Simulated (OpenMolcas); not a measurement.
**SiH2F2 (SMILES F[SiH2]F), step by step**

Wanted: a single-point energy (HF/ANO-S-MB), then the energy (CASSCF(8,8)/ANO-S-VDZP), then the energy (CASPT2(8,8)/ANO-S-VDZP) of SiH2F2. 

The results are computed with OpenMolcas 26.06.

**1. The system as given**

SiH2F2: 5 atoms, total charge 0, spin state singlet. As SMILES, `F[SiH2]F`. The shape is that of a PBE0-D4/def2-TZVP optimisation.

Bond lengths: F1–Si2 1.586 Å, Si2–F3 1.586 Å, Si2–H4 1.474 Å, Si2–H5 1.474 Å. Angles: F1–Si2–F3 108.0°, F1–Si2–H4 108.5°, F1–Si2–H5 108.5°, F3–Si2–H4 108.5°, F3–Si2–H5 108.5°, H4–Si2–H5 114.6°.

**2. A single-point energy at HF/ANO-S-MB (run 1)**

struct.xyz

```xyz
5

F     -1.079010     0.538200     0.980720
Si    -0.005220    -0.000540    -0.054090
F      1.247630    -0.520590     0.766910
H     -0.590470    -1.138740    -0.786300
H      0.427070     1.121680    -0.907250
```

step1.inp

```
>>> EXPORT MOLCAS_PRINT=2

&GATEWAY
  Coord = struct.xyz
  Basis = ANO-S-MB
  Group = NoSym

&SEWARD

&SCF
  PrOrbitals = 0
```

Run with:

```bash
$ export MOLCAS_MEM=1860
$ pymolcas step1.inp > step1.log
```

Log:

```text
--- Start Module: gateway ---
[...]
--- Stop Module: gateway /rc=_RC_ALL_IS_WELL_ ---
--- Start Module: seward ---
[...]
      Basis functions           21
--- Stop Module: seward /rc=_RC_ALL_IS_WELL_ ---
--- Start Module: scf ---
[...]
       Convergence after   8 Iterations
[...]
::    Total SCF energy                               -488.8202914929
[...]
      Total spin, S                                     0.0000000000
[...]
      Total electronic charge=   34.000000
      Total            charge=   -0.000000
[...]
      Dipole Moment (debye):
      Origin of the operator (angstrom)=    0.0425    0.0044    0.4410
                   X= -1.8363E-01               Y= -1.9150E-02               Z= -1.9031E+00           Total=  1.9120E+00
      Quadrupole Moment (debye*angstrom):
[...]
--- Stop Module: scf /rc=_RC_ALL_IS_WELL_ ---
[...]
```

Run time: 1.8 s. Hardware: 1 thread of Arm Neoverse V1, shared host; peak memory 0.37 GiB.

**3. The energy at CASSCF(8,8)/ANO-S-VDZP (run 2)**

struct.xyz is that of step 2.

step2.inp

```
&GATEWAY
  Coord=struct.xyz
  Basis=ANO-S-MB
  Group=NoSym

&SEWARD

&RASSCF
  FileOrb=$CurrDir/step1.ScfOrb
  Spin=1
  Nactel=8 0 0
  Inactive=13
  Ras2=8
  OrbListing=Nothing
>>> COPY $Project.RunFile RUNFIL1
>>> COPY $Project.RasOrb INPORB

&GATEWAY
  Coord=struct.xyz
  Basis=ANO-S-VDZP
  Group=NoSym

&SEWARD
>>> COPY $Project.RunFile RUNFIL2

&EXPBAS

&RASSCF
  FileOrb=$Project.ExpOrb
  Spin=1
  Nactel=8 0 0
  Inactive=13
  Ras2=8
  OrbListing=Nothing
  OrbAppear=Compact
```

Run with:

```bash
$ export MOLCAS_MEM=1860
$ pymolcas step2.inp > step2.log
```

Log:

```text
--- Start Module: gateway ---
[...]
--- Stop Module: gateway /rc=_RC_ALL_IS_WELL_ ---
[...]
      Basis functions           21
[...]
      Number of active orbitals                  8
[...]
      Spin quantum number                      0.0
[...]
      Active orbitals                            8
[...]
      Number of CSFs                          1764
[...]
      Number of root(s) required                 1
[...]
      Convergence after 13 iterations
[...]
      printout of CI-coefficients larger than  0.05 for root  1
      energy=    -488.865591
      conf/sym  11111111     Coeff  Weight
             1  22220000  -0.98257 0.96544
            23  22200020   0.07190 0.00517
            27  22200002   0.05319 0.00283
            36  22ud00ud  -0.08574 0.00735
      Natural orbitals and occupation numbers for root  1
      sym 1:   1.995815   1.984415   1.978078   1.971602   0.008879   0.013114   0.029171   0.018927
      ************************************************************************************************************************
      *                                                    Final results                                                     *
[...]
::    RASSCF root number  1 Total energy:   -488.86559094
[...]
      Basis functions           56
[...]
--- Start Module: expbas ---
[...]
--- Stop Module: expbas /rc=_RC_ALL_IS_WELL_ ---
--- Start Module: rasscf ---
[...]
      Convergence after 77 iterations
[...]
      Natural orbitals and occupation numbers for root  1
      sym 1:   1.984022   1.978670   1.980843   1.981724   0.019519   0.017879   0.025518   0.011825
      ************************************************************************************************************************
      *                                                    Final results                                                     *
[...]
::    RASSCF root number  1 Total energy:   -489.23462145
[...]
      Total electronic charge=   34.000000
      Total            charge=   -0.000000
[...]
      Dipole Moment (debye):
      Origin of the operator (angstrom)=    0.0425    0.0044    0.4410
                   X= -1.7627E-01               Y= -1.8363E-02               Z= -1.8264E+00           Total=  1.8350E+00
      Quadrupole Moment (debye*angstrom):
[...]
--- Stop Module: rasscf /rc=_RC_ALL_IS_WELL_ ---
[...]
```

It took 14 s on 1 thread of Arm Neoverse V1, shared host; peak memory 0.39 GiB.

**4. The energy at CASPT2(8,8)/ANO-S-VDZP (ipea shift 0.25 Eh, pt2 variant SS) (run 3)**

struct.xyz is that of step 3.

step3.inp

```
&GATEWAY
  Coord=struct.xyz
  Basis=ANO-S-VDZP
  Group=NoSym

&SEWARD

&RASSCF
  FileOrb=$CurrDir/step2.RasOrb
  Spin=1
  Nactel=8 0 0
  Inactive=13
  Ras2=8
  OrbListing=Nothing
  OrbAppear=Compact

&CASPT2
  Imaginary=0.2
```

Run with:

```bash
$ export MOLCAS_MEM=1860
$ pymolcas step3.inp > step3.log
```

Log:

```text
--- Start Module: gateway ---
[...]
--- Stop Module: gateway /rc=_RC_ALL_IS_WELL_ ---
[...]
      Basis functions           56
[...]
--- Start Module: rasscf ---
[...]
      Number of active orbitals                  8
[...]
      Spin quantum number                      0.0
[...]
      Active orbitals                            8
[...]
      Number of CSFs                          1764
[...]
      Number of root(s) required                 1
[...]
      Convergence after  5 iterations
[...]
      printout of CI-coefficients larger than  0.05 for root  1
      energy=    -489.234621
      conf/sym  11111111     Coeff  Weight
             1  22220000  -0.98146 0.96325
            29  22udud00  -0.06760 0.00457
            93  20220020   0.05268 0.00278
           106  ud2200ud  -0.06105 0.00373
      Natural orbitals and occupation numbers for root  1
      sym 1:   1.984021   1.978669   1.980842   1.981724   0.019520   0.017879   0.025518   0.011826
      ************************************************************************************************************************
      *                                                    Final results                                                     *
[...]
::    RASSCF root number  1 Total energy:   -489.23462145
[...]
      Total electronic charge=   34.000000
      Total            charge=   -0.000000
[...]
      Dipole Moment (debye):
      Origin of the operator (angstrom)=    0.0425    0.0044    0.4410
                   X= -1.7625E-01               Y= -1.8370E-02               Z= -1.8264E+00           Total=  1.8350E+00
      Quadrupole Moment (debye*angstrom):
[...]
--- Stop Module: rasscf /rc=_RC_ALL_IS_WELL_ ---
[...]
--- Start Module: caspt2 ---
[...]
      E2 (Variational):          -0.3844420679
      Total energy:            -489.6190635184
[...]
      Reference weight:           0.91497
[...]
::    CASPT2 Root  1     Total energy:   -489.61906352
[...]
--- Stop Module: caspt2 /rc=_RC_ALL_IS_WELL_ ---
[...]
```

Wall time 5.1 s (1 thread of Arm Neoverse V1, shared host); peak memory 0.39 GiB.

**5. What came out**

| quantity | value |
| --- | --- |
| run 1, HF/ANO-S-MB: total energy | -488.82029 Eh |
| run 1, HF/ANO-S-MB: dipole moment | 1.91 D |
| run 1, HF/ANO-S-MB: HOMO energy | -14.37 eV |
| run 1, HF/ANO-S-MB: LUMO energy | 5.20 eV |
| run 1, HF/ANO-S-MB: HOMO–LUMO gap | 19.56 eV |
| run 2, CASSCF(8,8)/ANO-S-VDZP: total energy | -489.23462 Eh |
| run 2, CASSCF(8,8)/ANO-S-VDZP: dipole moment (CASSCF density) | 1.83 D |
| run 3, CASPT2(8,8)/ANO-S-VDZP: total energy | -489.61906 Eh |
| run 3, CASPT2(8,8)/ANO-S-VDZP: dipole moment (CASSCF density) | 1.83 D |

In words: Mulliken charges (run 3, CASPT2(8,8)/ANO-S-VDZP) of the CASSCF density run from -0.46 on F1 to +1.00 on Si2; they depend strongly on the basis.
